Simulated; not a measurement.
# Rock-salt NaCl: LA phonon frequency at L by level of theory

No measured value is used here.

```
level (code)     value (cm⁻¹)  cell (Å³/atom)
---------------  ------------  --------------
LDA              182           20.39
PBE              169           23.10
PBEsol             …           21.97
r²SCAN           179           22.04
```

Some entries are withheld; supply them.


- PBEsol, value (cm⁻¹): 171

Each level is taken at its own relaxed cell. Cutoffs differ between the levels. The program's density-functional and Hartree–Fock values are scalar-relativistic unless marked +SOC, with PAW data made under PBE.
